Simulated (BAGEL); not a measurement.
**MgNH2F (SMILES [NH2][Mg][F]) at HF/6-31G(d) (density fitting with qzvpp-jkfit, spherical functions)**

Aim: the vertical singlet–triplet gap of MgNH2F at HF/6-31G* (density fitting with qzvpp-jkfit, spherical functions), from 2 runs. 

Program for the calculation: BAGEL 1.2.2.

## (1) The system as given

MgNH2F has 5 atoms, charge 0, and is taken as a singlet. As SMILES, `[NH2][Mg][F]`. The shape is that of a PBE0-D4/def2-TZVP optimisation.

Bond lengths: N1–Mg2 1.876 Å, Mg2–F3 1.755 Å, N1–H4 1.009 Å, N1–H5 1.009 Å. Angles: N1–Mg2–F3 180.0°, Mg2–N1–H4 126.3°, Mg2–N1–H5 126.3°, H4–N1–H5 107.3°.

## (2) A single-point energy at HF/6-31G(d) (density fitting with qzvpp-jkfit, spherical functions)

Input file hf.json:

```json
{ "bagel" : [

{
  "title" : "molecule",
  "basis" : "6-31gs.json",
  "df_basis" : "qzvpp-jkfit",
  "angstrom" : true,
  "geometry" : [
    { "atom" : "N", "xyz" : [   -0.550500,    0.605900,   -0.218900 ] },
    { "atom" : "Mg", "xyz" : [    0.668100,   -0.744500,    0.240100 ] },
    { "atom" : "F", "xyz" : [    1.808300,   -2.007900,    0.669400 ] },
    { "atom" : "H", "xyz" : [   -0.549300,    1.554100,    0.125000 ] },
    { "atom" : "H", "xyz" : [   -1.326800,    0.518800,   -0.857000 ] }
  ]
},
{ "title" : "hf" },
{ "title" : "print", "file" : "orbitals.molden", "orbitals" : true }

]}
```

The basis set 6-31G* is read from a file made from the Basis Set Exchange's data (not shown).

Run with:

```bash
$ BAGEL_NUM_THREADS=1 BAGEL hf.json > hf.out
```

The program printed:

```text
* using 1 threads per process

  ===============================================================
  ===============================================================

  *** Geometry ***

  { "atom" : "N", "xyz" : [     -1.040294,      1.144985,     -0.413661 ] },
  { "atom" : "Mg", "xyz" : [      1.262526,     -1.406901,      0.453723 ] },
  { "atom" : "F", "xyz" : [      3.417192,     -3.794381,      1.264983 ] },
  { "atom" : "H", "xyz" : [     -1.038027,      2.936823,      0.236216 ] },
  { "atom" : "H", "xyz" : [     -2.507289,      0.980390,     -1.619495 ] },

  Number of auxiliary basis functions:      302

  Since a DF basis is specified, we compute 2- and 3-index integrals:
    o Being stored without compression. Storage requirement is 0.006 GB

  Number of basis functions:       50
  Number of electrons      :       30

    * METHOD: MOLECULE                             0.07

  *** RHF ***

  === Nuclear Repulsion ===
    80.1987038886

      * DIIS with orbital gradients will be used.

  === RHF iteration (6-31gs.json) ===
      0       -354.43792698          0.03811421           0.01
      1       -354.60362979          0.02559209           0.02
      2       -354.71724828          0.00145045           0.01
      3       -354.71791370          0.00046919           0.01
      4       -354.71797659          0.00019456           0.01
      5       -354.71799065          0.00004287           0.01
      6       -354.71799193          0.00000764           0.01
      7       -354.71799197          0.00000143           0.01
      8       -354.71799197          0.00000049           0.01
      9       -354.71799197          0.00000022           0.01
     10       -354.71799197          0.00000006           0.01
     11       -354.71799197          0.00000003           0.01
     12       -354.71799197          0.00000001           0.01
    * SCF iteration converged.

    * Permanent dipole moment:
           (    0.550088,    -0.610501,     0.208067) a.u.

    * METHOD: HF                                   0.26

    * METHOD: PRINT                                0.01

  ===============================================================
```

Wall time 0.48 s (1 thread of Arm Neoverse V1, shared host).

## (3) The triplet, same level

Input file input.json:

```json
{ "bagel": [

{
  "title": "molecule",
  "basis": "6-31gs.json",
  "df_basis": "qzvpp-jkfit",
  "angstrom": true,
  "geometry": [
    { "atom": "N", "xyz": [      -0.550500,       0.605900,      -0.218900 ] },
    { "atom": "Mg", "xyz": [       0.668100,      -0.744500,       0.240100 ] },
    { "atom": "F", "xyz": [       1.808300,      -2.007900,       0.669400 ] },
    { "atom": "H", "xyz": [      -0.549300,       1.554100,       0.125000 ] },
    { "atom": "H", "xyz": [      -1.326800,       0.518800,      -0.857000 ] }
  ]
},

{ "title": "uhf", "nopen": 2 },

{ "title": "print", "file": "orbitals.molden", "orbitals": true }

]}
```

The basis set 6-31G* is read from a file made from the Basis Set Exchange's data (not shown).

Run with:

```bash
$ BAGEL_NUM_THREADS=1 BAGEL input.json > input.out
```

The program printed:

```text
* using 1 threads per process

  ===============================================================
  ===============================================================

  *** Geometry ***

  { "atom" : "N", "xyz" : [     -1.040294,      1.144985,     -0.413661 ] },
  { "atom" : "Mg", "xyz" : [      1.262526,     -1.406901,      0.453723 ] },
  { "atom" : "F", "xyz" : [      3.417192,     -3.794381,      1.264983 ] },
  { "atom" : "H", "xyz" : [     -1.038027,      2.936823,      0.236216 ] },
  { "atom" : "H", "xyz" : [     -2.507289,      0.980390,     -1.619495 ] },

  Number of auxiliary basis functions:      302

  Since a DF basis is specified, we compute 2- and 3-index integrals:
    o Being stored without compression. Storage requirement is 0.006 GB

  Number of basis functions:       50
  Number of electrons      :       30

    * METHOD: MOLECULE                             0.08

  *** Open-shell HF ***

  === Nuclear Repulsion ===
    80.1987038886

      * DIIS with orbital gradients will be used.

  === UHF iteration (6-31gs.json) ===
      0       -354.41434652          0.05751949           0.03
      1       -354.53029031          0.04123673           0.03
      2       -354.57635843          0.02639328           0.03
      3       -354.60958251          0.00104595           0.03
      4       -354.60994906          0.00034703           0.03
      5       -354.61001427          0.00011856           0.03
      6       -354.61003731          0.00004759           0.03
      7       -354.61004327          0.00001014           0.03
      8       -354.61004357          0.00000326           0.03
      9       -354.61004361          0.00000191           0.03
     10       -354.61004362          0.00000106           0.03
     11       -354.61004363          0.00000028           0.03
     12       -354.61004363          0.00000013           0.03
     13       -354.61004363          0.00000006           0.03
     14       -354.61004363          0.00000004           0.03
     15       -354.61004363          0.00000003           0.03
     16       -354.61004363          0.00000002           0.03
     17       -354.61004363          0.00000001           0.03
    * SCF iteration converged.

    * S^2 (UHF) is 2.0082

    * Permanent dipole moment:
           (    1.833285,    -2.031372,     0.690516) a.u.

    * METHOD: UHF                                  0.57

    * METHOD: PRINT                                0.01

  ===============================================================
```

It took 0.79 s on 1 thread of Arm Neoverse V1, shared host.

## (4) What came out

Level: HF/6-31G* (density fitting with qzvpp-jkfit, spherical functions).

| quantity | value |
| --- | --- |
| singlet: total energy | -354.71799 Eh |
| singlet: dipole moment | 2.15 D |
| singlet: HOMO energy | -9.68 eV |
| singlet: LUMO energy | 1.34 eV |
| singlet: HOMO–LUMO gap | 11.02 eV |
| triplet: total energy | -354.61004 Eh |
| triplet: dipole moment | 7.17 D |
| triplet: ⟨S²⟩ | 2.008 |
| vertical energy of the triplet above the singlet | 2.937 eV |

In words: At this shape the triplet lies 2.94 eV (283 kJ/mol) above the singlet.
